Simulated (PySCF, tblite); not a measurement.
# CH4O3S: protonation, NMR shifts, electronic excitations, part 2 of 3

tblite 0.8.0 and PySCF 2.14.0. Atoms count from 0. Earlier steps stand in the parts before.

### Step 11. Single point (CH5O3S+, C[S@](=O)(O)=[OH+]): wB97X-D3(BJ)/def2-TZVP

Geometry: PBE0-D3(BJ)/def2-SVP.

What the job is given:

```
{"job": {"kind": "sp", "xc": "wB97X", "basis": "def2-TZVP", "d3": "d3bj", "grid": 2}, "charge": 1, "multiplicity": 1}
C     -1.200331    -0.176786     0.169853
S      0.423827     0.412117    -0.095802
O      0.863969     1.174189     1.202164
O      0.603398     1.253887    -1.229261
O      1.258063    -0.921654    -0.088891
H     -1.210568    -0.853059     1.035848
H     -1.820034     0.716158     0.340138
H     -1.504873    -0.697414    -0.750357
H      2.107577    -0.841953    -0.572085
H      1.005350     0.614292     1.990647
```

Standard output:

```text
coarse grid: 9072 points
cycle   1  E = -664.6019823284  dE =  1.808e+00  |g| = 1.147e+00  |ddm| = 2.557e+00
cycle   2  E = -664.4803163517  dE =  1.217e-01  |g| = 1.509e+00  |ddm| = 1.432e+00
cycle   3  E = -664.8549667772  dE = -3.747e-01  |g| = 1.524e-01  |ddm| = 7.932e-01
cycle   4  E = -664.8580599313  dE = -3.093e-03  |g| = 7.419e-02  |ddm| = 1.084e-01
cycle   5  E = -664.8589782753  dE = -9.183e-04  |g| = 1.032e-02  |ddm| = 4.130e-02
cycle   6  E = -664.8589998088  dE = -2.153e-05  |g| = 2.514e-03  |ddm| = 9.046e-03
cycle   7  E = -664.8590013999  dE = -1.591e-06  |g| = 8.272e-04  |ddm| = 2.631e-03
final grid: 83440 points
cycle   8  E = -664.8663026066  dE = -4.218e-05  |g| = 5.164e-03  |ddm| = 2.123e-02
cycle   9  E = -664.8663033273  dE = -7.207e-07  |g| = 4.626e-03  |ddm| = 4.331e-03
cycle  10  E = -664.8663067449  dE = -3.418e-06  |g| = 7.495e-04  |ddm| = 2.313e-03
cycle  11  E = -664.8663068290  dE = -8.407e-08  |g| = 2.783e-04  |ddm| = 5.647e-04
cycle  12  E = -664.8663068427  dE = -1.376e-08  |g| = 8.857e-05  |ddm| = 1.718e-04
cycle  13  E = -664.8663068442  dE = -1.435e-09  |g| = 1.913e-05  |ddm| = 5.369e-05
converged SCF energy = -664.8663068442
```

Run time: 13 s. Hardware: 1 thread of Arm Neoverse N1, shared host; peak memory 0.64 GiB.

### Step 12. Single point (CH₄O₃S): wB97X-D3(BJ)/def2-TZVP in water

Geometry: PBE0-D3(BJ)/def2-SVP.

What the job is given:

```
{"job": {"kind": "sp", "xc": "wB97X", "basis": "def2-TZVP", "d3": "d3bj", "grid": 2, "solvent": "water"}, "charge": 0, "multiplicity": 1}
C     -1.085212    -0.281478     0.033979
S      0.467051     0.565831    -0.069083
O      0.880512     0.983045     1.259204
O      0.415909     1.491069    -1.175706
O      1.440293    -0.667455    -0.494124
H     -1.021012    -1.044650     0.818397
H     -1.836885     0.476467     0.289621
H     -1.304111    -0.725434    -0.944439
H      2.071699    -0.782800     0.232670
```

Standard output:

```text
final grid: 78072 points
cycle   1  E = -664.5839313260  dE = -1.931e-03  |g| = 3.786e-02  |ddm| = 1.376e-01
cycle   2  E = -664.5840134759  dE = -8.215e-05  |g| = 4.071e-02  |ddm| = 4.843e-02
cycle   3  E = -664.5842834498  dE = -2.700e-04  |g| = 5.126e-03  |ddm| = 2.149e-02
cycle   4  E = -664.5842952234  dE = -1.177e-05  |g| = 1.817e-03  |ddm| = 1.088e-02
cycle   5  E = -664.5842961866  dE = -9.632e-07  |g| = 8.335e-04  |ddm| = 3.118e-03
cycle   6  E = -664.5842963216  dE = -1.350e-07  |g| = 1.408e-04  |ddm| = 7.435e-04
cycle   7  E = -664.5842963288  dE = -7.205e-09  |g| = 6.294e-05  |ddm| = 2.672e-04
converged SCF energy = -664.5842963288
```

Run time: 10 s. Hardware: 1 thread of Arm Neoverse N1, shared host; peak memory 0.71 GiB.

### Step 13. Single point (CH5O3S+, C[S@](=O)(O)=[OH+]): wB97X-D3(BJ)/def2-TZVP in water

Geometry: PBE0-D3(BJ)/def2-SVP.

What the job is given:

```
{"job": {"kind": "sp", "xc": "wB97X", "basis": "def2-TZVP", "d3": "d3bj", "grid": 2, "solvent": "water"}, "charge": 1, "multiplicity": 1}
C     -1.200331    -0.176786     0.169853
S      0.423827     0.412117    -0.095802
O      0.863969     1.174189     1.202164
O      0.603398     1.253887    -1.229261
O      1.258063    -0.921654    -0.088891
H     -1.210568    -0.853059     1.035848
H     -1.820034     0.716158     0.340138
H     -1.504873    -0.697414    -0.750357
H      2.107577    -0.841953    -0.572085
H      1.005350     0.614292     1.990647
```

Standard output:

```text
final grid: 83440 points
cycle   1  E = -664.9785572597  dE = -2.045e-03  |g| = 5.475e-02  |ddm| = 1.695e-01
cycle   2  E = -664.9784398138  dE =  1.174e-04  |g| = 6.505e-02  |ddm| = 6.376e-02
cycle   3  E = -664.9791286819  dE = -6.889e-04  |g| = 5.004e-03  |ddm| = 3.189e-02
cycle   4  E = -664.9791365901  dE = -7.908e-06  |g| = 2.305e-03  |ddm| = 8.294e-03
cycle   5  E = -664.9791378324  dE = -1.242e-06  |g| = 9.295e-04  |ddm| = 2.947e-03
cycle   6  E = -664.9791379984  dE = -1.660e-07  |g| = 1.041e-04  |ddm| = 8.022e-04
cycle   7  E = -664.9791380023  dE = -3.859e-09  |g| = 4.330e-05  |ddm| = 1.975e-04
converged SCF energy = -664.9791380023
```

Wall time 12 s (1 thread of Arm Neoverse N1, shared host); peak memory 0.74 GiB.

### Step 14. Optimising the geometry with GFN2-xTB

This step treats CH₅O₃S+, `CS(=O)(=O)[OH2+]`.

What the job is given:

```
{"job": {"kind": "relax", "xc": "GFN2-xTB", "basis": "xTB"}, "charge": 1, "multiplicity": 1}
C     -1.069000    -0.287600     0.028700
S      0.456300     0.574500    -0.092100
O      0.898000     0.975400     1.262400
O      0.413400     1.505700    -1.196300
O      1.437100    -0.671300    -0.482800
H     -1.032000    -1.046400     0.809600
H     -1.836500     0.482300     0.278600
H     -1.292700    -0.716400    -0.939400
H      2.080700    -0.789600     0.231400
H      1.431400    -1.088600    -1.386000
```

Standard output:

```text
step      E/eV     max force
  0    -533.39601    6.681
  1    -533.95213    3.002
  2    -534.10748    1.556
  3    -534.17247    2.083
  4    -534.23302    0.778
  5    -534.29931    1.160
  6    -534.36774    1.336
  7    -534.40199    0.695
  8    -534.42085    0.344
  9    -534.43372    0.375
 10    -534.44211    0.378
 11    -534.44557    0.149
 12    -534.44731    0.141
 13    -534.44860    0.172
 14    -534.44989    0.184
 15    -534.45140    0.134
 16    -534.45354    0.163
 17    -534.45615    0.205
 18    -534.45841    0.196
 19    -534.45985    0.122
 20    -534.46101    0.118
 21    -534.46252    0.200
 22    -534.46419    0.192
 23    -534.46544    0.145
 24    -534.46623    0.071
 25    -534.46678    0.100
 26    -534.46722    0.099
 27    -534.46756    0.063
 28    -534.46781    0.061
 29    -534.46811    0.106
 30    -534.46853    0.145
 31    -534.46909    0.138
 32    -534.46965    0.061
 33    -534.47000    0.051
 34    -534.47028    0.071
 35    -534.47068    0.091
 36    -534.47108    0.073
 37    -534.47135    0.049
 38    -534.47159    0.046
 39    -534.47188    0.075
 40    -534.47222    0.076
 41    -534.47263    0.080
 42    -534.47306    0.087
 43    -534.47342    0.056
 44    -534.47370    0.052
 45    -534.47391    0.063
 46    -534.47408    0.038
 47    -534.47422    0.039
 48    -534.47454    0.044
 49    -534.47463    0.020
 50    -534.47468    0.018
 51    -534.47470    0.016
 52    -534.47473    0.013
 53    -534.47475    0.017
 54    -534.47478    0.022
 55    -534.47481    0.020
 56    -534.47484    0.019
 57    -534.47486    0.013
 58    -534.47488    0.014
 59    -534.47490    0.022
 60    -534.47493    0.025
 61    -534.47495    0.017
 62    -534.47496    0.007
```

Along the way: (not every step is listed)

| step | energy from step 0 (eV) | largest force (eV/Å) |
| --- | --- | --- |
| 0 | 0.0000 | 6.6814 |
| 1 | -0.5561 | 3.0021 |
| 2 | -0.7115 | 1.5559 |
| 3 | -0.7765 | 2.0825 |
| 4 | -0.8370 | 0.7777 |
| 5 | -0.9033 | 1.1599 |
| 6 | -0.9717 | 1.3362 |
| 7 | -1.0060 | 0.6948 |
| 8 | -1.0248 | 0.3441 |
| 12 | -1.0513 | 0.1406 |
| 16 | -1.0575 | 0.1632 |
| 20 | -1.0650 | 0.1178 |
| 24 | -1.0702 | 0.0712 |
| 28 | -1.0718 | 0.0613 |
| 32 | -1.0736 | 0.0607 |
| 36 | -1.0751 | 0.0728 |
| 40 | -1.0762 | 0.0760 |
| 44 | -1.0777 | 0.0521 |
| 48 | -1.0785 | 0.0437 |
| 52 | -1.0787 | 0.0135 |
| 56 | -1.0788 | 0.0189 |
| 57 | -1.0788 | 0.0134 |
| 58 | -1.0789 | 0.0142 |
| 59 | -1.0789 | 0.0222 |
| 60 | -1.0789 | 0.0249 |
| 61 | -1.0789 | 0.0166 |
| 62 | -1.0789 | 0.0070 |

Distances of close pairs at the start and the end, largest changes first:

| bond | before (Å) | after (Å) | change (Å) |
| --- | --- | --- | --- |
| S1–O4 | 1.633 | 1.994 | +0.361 |
| S1–O2 | 1.480 | 1.403 | -0.077 |
| S1–O3 | 1.445 | 1.403 | -0.042 |
| C0–H6 | 1.115 | 1.088 | -0.028 |
| O4–H9 | 0.995 | 0.976 | -0.019 |
| C0–S1 | 1.756 | 1.774 | +0.018 |
| O4–H8 | 0.969 | 0.976 | +0.007 |
| C0–H5 | 1.089 | 1.084 | -0.005 |

The end geometry stands in the next job.

### Step 15. Vibrational analysis with GFN2-xTB

What the job is given:

```
{"job": {"kind": "ir", "xc": "GFN2-xTB", "basis": "xTB"}, "charge": 1, "multiplicity": 1}
C     -1.187160    -0.242386     0.073349
S      0.306300     0.707247    -0.052426
O      0.903659     1.050218     1.170219
O      0.464596     1.425019    -1.247925
O      1.455416    -0.859427    -0.502413
H     -1.066589    -0.991844     0.847626
H     -1.982033     0.445904     0.351672
H     -1.410597    -0.684511    -0.891034
H      2.144172    -1.070969     0.155860
H      1.859021    -0.841317    -1.390777
```

Standard output:

```text
mode    cm-1     km/mol
  1     100.2      0.02
  2     183.5     26.88
  3     194.1      9.10
  4     224.6     28.81
  5     280.1      1.44
  6     331.7     42.34
  7     417.9    255.89
  8     442.0     69.44
  9     553.7    367.85
 10     555.3     60.19
 11     702.5    109.22
 12     834.1     73.37
 13     871.0     14.10
 14    1195.4    213.74
 15    1263.9    112.84
 16    1361.8     54.25
 17    1375.3     18.32
 18    1379.1    169.10
 19    1399.4    475.84
 20    3035.0     32.41
 21    3063.5     19.46
 22    3083.1     17.94
 23    3343.9    210.87
 24    3381.5    131.79
ZPE 176.884  H(298)-E 198.568  G(298)-E 96.841 kJ/mol  S 341.19 J/(mol K)
```

The strongest bands and the atoms that carry them (share of the mass-weighted mode):

| cm⁻¹ | km/mol | atoms |
| --- | --- | --- |
| 418 | 255.9 | S1 35 %, O4 27 %, O2 10 %, O3 10 % |
| 554 | 367.9 | H9 42 %, H8 22 %, O4 21 % |
| 1195 | 213.7 | O3 36 %, O2 36 %, S1 22 % |
| 1264 | 112.8 | H5 25 %, H6 25 %, H7 25 %, C0 19 % |
| 1379 | 169.1 | H9 45 %, H8 45 % |
| 1399 | 475.8 | S1 45 %, O2 27 %, O3 27 % |
| 3344 | 210.9 | H8 47 %, H9 45 % |
| 3382 | 131.8 | H9 49 %, H8 48 % |

### Step 16. Relaxing the molecule at PBE0-D3(BJ)/def2-SVP

This step treats CH5O3S+, `CS(=O)(=O)[OH2+]`.

Settings changed since step 15:

```diff
@@ -1,2 +1,2 @@
-{"job": {"kind": "ir", "xc": "GFN2-xTB", "basis": "xTB"}, "charge": 1, "multiplicity": 1}
+{"job": {"xc": "PBE0", "basis": "def2-SVP", "d3": "d3bj", "grid": 1, "kind": "geom"}, "charge": 1, "multiplicity": 1}
 C     -1.187160    -0.242386     0.073349
```

Standard output:

```text
step   0  E = -663.85273854  max force = 0.037173
step   1  E = -663.85625483  max force = 0.006339
step   2  E = -663.85639876  max force = 0.001142
step   3  E = -663.85640951  max force = 0.001515
step   4  E = -663.85641385  max force = 0.001098
step   5  E = -663.85642394  max force = 0.000464
step   6  E = -663.85642487  max force = 0.000628
step   7  E = -663.85642205  max force = 0.000397
step   8  E = -663.85642507  max force = 0.000162
optimisation converged
```

Run time: 41 s. Hardware: 1 thread of Arm Neoverse N1, shared host; peak memory 0.42 GiB.

Step by step:

| step | energy from step 0 (eV) | largest force component (eV/Å) |
| --- | --- | --- |
| 0 | 0.0000 | 1.9115 |
| 1 | -0.0957 | 0.3260 |
| 2 | -0.0996 | 0.0587 |
| 3 | -0.0999 | 0.0779 |
| 4 | -0.1000 | 0.0565 |
| 5 | -0.1003 | 0.0239 |
| 6 | -0.1003 | 0.0323 |
| 7 | -0.1002 | 0.0204 |
| 8 | -0.1003 | 0.0083 |

Distances of close pairs at the start and the end, largest changes first:

| bond | before (Å) | after (Å) | change (Å) |
| --- | --- | --- | --- |
| S1–O4 | 1.994 | 2.066 | +0.071 |
| S1–O2 | 1.403 | 1.427 | +0.024 |
| S1–O3 | 1.403 | 1.427 | +0.023 |
| C0–H6 | 1.088 | 1.103 | +0.016 |
| C0–S1 | 1.774 | 1.760 | -0.014 |
| C0–H7 | 1.084 | 1.098 | +0.014 |
| C0–H5 | 1.084 | 1.098 | +0.013 |
| O4–H8 | 0.976 | 0.975 | -0.001 |

The final coordinates are the input of the step that follows.

| at the end point | value |
| --- | --- |
| point group (found at 0.08 Å tolerance) | Cs |
| rotational constants (GHz, main isotopes) | 4.378, 3.848, 3.712 |

### Step 17. Harmonic vibrations (CH₅O₃S+, C[S+](=O)=O.O): PBE0-D3(BJ)/def2-SVP

What the job is given:

```
{"job": {"xc": "PBE0", "basis": "def2-SVP", "d3": "d3bj", "grid": 2, "kind": "hessian"}, "charge": 1, "multiplicity": 1}
C     -1.197070    -0.138724     0.053107
S      0.351498     0.695370    -0.003659
O      0.934438     0.927229     1.278252
O      0.549964     1.452170    -1.196798
O      1.408327    -0.998192    -0.534271
H     -1.143596    -0.905972     0.836055
H     -1.926717     0.646483     0.315016
H     -1.399208    -0.544206    -0.946824
H      2.085816    -1.262342     0.115533
H      1.835803    -0.933784    -1.408593
```

Standard output:

```text
coarse grid: 9072 points
cycle   1  E = -663.5021806131  dE =  1.521e+00  |g| = 1.147e+00  |ddm| = 3.389e+00
cycle   2  E = -662.8022469803  dE =  6.999e-01  |g| = 2.234e+00  |ddm| = 2.775e+00
cycle   3  E = -663.7583467177  dE = -9.561e-01  |g| = 2.343e-01  |ddm| = 1.924e+00
cycle   4  E = -663.7672184282  dE = -8.872e-03  |g| = 1.103e-01  |ddm| = 2.499e-01
cycle   5  E = -663.7694592705  dE = -2.241e-03  |g| = 1.983e-02  |ddm| = 8.373e-02
cycle   6  E = -663.7695506722  dE = -9.140e-05  |g| = 4.333e-03  |ddm| = 2.041e-02
cycle   7  E = -663.7695546371  dE = -3.965e-06  |g| = 1.278e-03  |ddm| = 4.243e-03
final grid: 83440 points
cycle   8  E = -663.8563899740  dE = -1.700e-05  |g| = 8.850e-03  |ddm| = 2.321e-02
cycle   9  E = -663.8563633149  dE =  2.666e-05  |g| = 1.440e-02  |ddm| = 1.879e-02
cycle  10  E = -663.8564054334  dE = -4.212e-05  |g| = 2.917e-03  |ddm| = 1.247e-02
cycle  11  E = -663.8564071197  dE = -1.686e-06  |g| = 5.371e-04  |ddm| = 2.546e-03
cycle  12  E = -663.8564071709  dE = -5.112e-08  |g| = 2.106e-04  |ddm| = 5.703e-04
cycle  13  E = -663.8564071790  dE = -8.125e-09  |g| = 6.294e-05  |ddm| = 1.965e-04
cycle  14  E = -663.8564071797  dE = -7.692e-10  |g| = 1.737e-05  |ddm| = 5.962e-05
cycle  15  E = -663.8564071798  dE = -6.389e-11  |g| = 3.710e-06  |ddm| = 1.466e-05
converged SCF energy = -663.8564071798

mode    cm-1
  1     158.2
  2     183.3
  3     213.2
  4     246.4
  5     310.1
  6     332.2
  7     427.7
  8     470.7
  9     549.4
 10     718.6
 11     730.6
 12     952.5
 13     978.9
 14    1245.1
 15    1317.9
 16    1392.7
 17    1400.8
 18    1527.4
 19    1594.9
 20    3065.3
 21    3196.3
 22    3240.8
 23    3712.2
 24    3814.1
ZPE 190.083  H(298)-E 210.751  G(298)-E 110.987 kJ/mol  S 334.61 J/(mol K)
```

It took 2.8 min on 1 thread of Arm Neoverse N1, shared host; peak memory 1.5 GiB.

Zero-point energy 190.08 kJ/mol (xTB gave 176.88).

### Step 18. Single point (CH₅O₃S+, C[S+](=O)=O.O): wB97X-D3(BJ)/def2-TZVP

Geometry: PBE0-D3(BJ)/def2-SVP.

Settings changed since step 17:

```diff
@@ -1,2 +1,2 @@
-{"job": {"xc": "PBE0", "basis": "def2-SVP", "d3": "d3bj", "grid": 2, "kind": "hessian"}, "charge": 1, "multiplicity": 1}
+{"job": {"kind": "sp", "xc": "wB97X", "basis": "def2-TZVP", "d3": "d3bj", "grid": 2}, "charge": 1, "multiplicity": 1}
 C     -1.197070    -0.138724     0.053107
```

Standard output:

```text
coarse grid: 9072 points
cycle   1  E = -664.5711079003  dE =  1.560e+00  |g| = 1.151e+00  |ddm| = 2.558e+00
cycle   2  E = -664.3989496105  dE =  1.722e-01  |g| = 1.620e+00  |ddm| = 1.509e+00
cycle   3  E = -664.8347194747  dE = -4.358e-01  |g| = 1.119e-01  |ddm| = 8.358e-01
cycle   4  E = -664.8363112207  dE = -1.592e-03  |g| = 6.392e-02  |ddm| = 8.485e-02
cycle   5  E = -664.8369928203  dE = -6.816e-04  |g| = 1.072e-02  |ddm| = 3.421e-02
cycle   6  E = -664.8370201514  dE = -2.733e-05  |g| = 2.600e-03  |ddm| = 9.018e-03
cycle   7  E = -664.8370230398  dE = -2.888e-06  |g| = 9.404e-04  |ddm| = 3.414e-03
final grid: 83440 points
cycle   8  E = -664.8446565776  dE = -3.832e-05  |g| = 5.506e-03  |ddm| = 2.042e-02
cycle   9  E = -664.8446562352  dE =  3.424e-07  |g| = 5.703e-03  |ddm| = 4.947e-03
cycle  10  E = -664.8446614995  dE = -5.264e-06  |g| = 9.100e-04  |ddm| = 2.828e-03
cycle  11  E = -664.8446616414  dE = -1.419e-07  |g| = 2.700e-04  |ddm| = 6.813e-04
cycle  12  E = -664.8446616581  dE = -1.669e-08  |g| = 9.086e-05  |ddm| = 1.924e-04
cycle  13  E = -664.8446616604  dE = -2.238e-09  |g| = 3.653e-05  |ddm| = 7.736e-05
converged SCF energy = -664.8446616604
```

Run time: 13 s. Hardware: 1 thread of Arm Neoverse N1, shared host; peak memory 0.65 GiB.

### Step 19. Protonation: wB97X-D3(BJ)/def2-TZVP

This step combines the energies above: geometries from PBE0-D3(BJ)/def2-SVP, zero-point and thermal terms from PBE0-D3(BJ)/def2-SVP.

What the job is given:

```
{"job": {"kind": "pa", "geom": {"xc": "PBE0", "basis": "def2-SVP", "d3": "d3bj", "grid": 1}, "hess": 1, "level": {"xc": "wB97X", "basis": "def2-TZVP", "d3": "d3bj", "solvents": ["water"]}}, "charge": 0, "multiplicity": 1}
C     -1.085212    -0.281478     0.033979
S      0.467051     0.565831    -0.069083
O      0.880512     0.983045     1.259204
O      0.415909     1.491069    -1.175706
O      1.440293    -0.667455    -0.494124
H     -1.021012    -1.044650     0.818397
H     -1.836885     0.476467     0.289621
H     -1.304111    -0.725434    -0.944439
H      2.071699    -0.782800     0.232670
```

Output (the driver's rows laid out field by field):

```text
protonation site by site, wB97X-D3(BJ)/def2-TZVP // PBE0-D3(BJ)/def2-SVP

row 1
  formula                 CH5O3S
  charge                  1
  multiplicity            1
  smiles                  C[S@](=O)(O)=[OH+]
  kept                    yes
  pieces                  1
  point_group             C1
  atom                    2
  element                 O
  electronic              786.66
  enthalpy                763.76
  free_energy             732.79
  solution                water 982.79
  share_gas               1.0
  share_solution          water 1.0
```

Run time: 10 min. Hardware: 1 thread of Arm Neoverse N1, shared host; peak memory 0.65 GiB.

Energy given off on adding a proton (kJ/mol, gas phase, 298 K for the thermal columns):

| site | product | electronic | enthalpy | free energy |
| --- | --- | --- | --- | --- |
| O2 | C[S@](=O)(O)=[OH+] | 786.7 | 763.8 | 732.8 |

Free energies in a continuum (kJ/mol, same sign; the bare proton is left unsolvated, so these are no solution acidities or basicities): water: O2 982.8.

### Step 20. NMR shifts: GIAO PBE0/pcSseg-1

What the job is given:

```
{"job": {"kind": "nmr", "xc": "PBE0", "basis": "pcSseg-1", "pop": false}, "charge": 0, "multiplicity": 1}
C     -1.085212    -0.281478     0.033979
S      0.467051     0.565831    -0.069083
O      0.880512     0.983045     1.259204
O      0.415909     1.491069    -1.175706
O      1.440293    -0.667455    -0.494124
H     -1.021012    -1.044650     0.818397
H     -1.836885     0.476467     0.289621
H     -1.304111    -0.725434    -0.944439
H      2.071699    -0.782800     0.232670
```

Method: GIAO PBE0/pcSseg-1 NMR shielding, non-relativistic, gas phase.

Standard output:

```text
coarse grid: 8448 points
cycle   1  E = -663.5306386007  dE =  1.375e+00  |g| = 1.207e+00  |ddm| = 2.927e+00
cycle   2  E = -663.0136398646  dE =  5.170e-01  |g| = 2.089e+00  |ddm| = 2.303e+00
cycle   3  E = -663.7791694050  dE = -7.655e-01  |g| = 2.321e-01  |ddm| = 1.601e+00
cycle   4  E = -663.7883733481  dE = -9.204e-03  |g| = 8.857e-02  |ddm| = 2.026e-01
cycle   5  E = -663.7895891002  dE = -1.216e-03  |g| = 2.588e-02  |ddm| = 6.277e-02
cycle   6  E = -663.7897302280  dE = -1.411e-04  |g| = 5.786e-03  |ddm| = 2.110e-02
cycle   7  E = -663.7897353248  dE = -5.097e-06  |g| = 2.858e-03  |ddm| = 5.479e-03
final grid: 78072 points
cycle   8  E = -663.8517182756  dE = -1.327e-05  |g| = 1.094e-02  |ddm| = 1.869e-02
cycle   9  E = -663.8516841553  dE =  3.412e-05  |g| = 1.735e-02  |ddm| = 1.926e-02
cycle  10  E = -663.8517392877  dE = -5.513e-05  |g| = 2.431e-03  |ddm| = 1.250e-02
cycle  11  E = -663.8517403457  dE = -1.058e-06  |g| = 4.132e-04  |ddm| = 1.866e-03
cycle  12  E = -663.8517403747  dE = -2.902e-08  |g| = 1.522e-04  |ddm| = 3.764e-04
cycle  13  E = -663.8517403787  dE = -3.962e-09  |g| = 4.880e-05  |ddm| = 1.278e-04
cycle  14  E = -663.8517403791  dE = -3.913e-10  |g| = 1.626e-05  |ddm| = 4.025e-05
converged SCF energy = -663.8517403791

GIAO shielding tensors (ppm)
atom      isotropic    diamagn.    paramagn.     s11        s22        s33       span
  0 C      140.359     255.952    -115.593    114.119    122.303    184.654     70.535
  1 S      174.539    1050.941    -876.402     20.027    139.858    363.732    343.706
  2 O       81.173     400.215    -319.042     32.362     83.799    127.357     94.994
  3 O       76.665     398.377    -321.713     39.768     73.585    116.642     76.874
  4 O      115.513     395.374    -279.861     26.256     40.678    279.604    253.348
  5 H       28.621      30.298      -1.677     25.484     26.787     33.592      8.108
  6 H       28.434      29.188      -0.753     25.716     26.468     33.119      7.403
  7 H       28.324      29.709      -1.386     25.344     26.506     33.122      7.778
  8 H       26.793      31.137      -4.344     22.193     22.917     35.269     13.076
```

Wall time 8.9 s (1 thread of Arm Neoverse N1, shared host); peak memory 0.54 GiB.

The references, computed at this level on geometries of the same kind, shield at (ppm): ¹H TMS 31.27, ¹³C TMS 184.4, ¹⁷O H2O 334.6, ³³S CS2 496. Their shielding less the atom's gives the shift. The references are single molecules in the gas phase, so shifts against H2O, NH3, PH3, H3PO4 or CFCl3 are not on the usual liquid scales and can be off by tens of ppm. Atoms listed in one row are averaged.

| atoms | environment | σ (ppm) | δ (ppm) | δ scaled to CDCl3 |
| --- | --- | --- | --- | --- |
| C0 | methyl carbon bonded to S | 140.4 | 44.0 | 38.7 |
| H8 | hydrogen on an oxygen bonded to S | 26.79 | 4.47 | – |
| H5, H6, H7 | hydrogen on a methyl carbon bonded to S | 28.46 | 2.81 | 2.88 |
| S1 | sulfonyl sulfur | 175 | 321 | – |
| O2, O3 | S=O oxygen | 78.9 | 255.6 | – |
| O4 | oxygen bonded to S, H | 115.5 | 219.0 | – |

The scaled column applies a straight-line fit of computed shieldings to shifts measured in CDCl3, with any fitted terms for Cl, Br or S neighbours (root-mean-square error 0.21 ppm for H, 2.0 ppm for C).

(Part 2 of 3 ends here.)
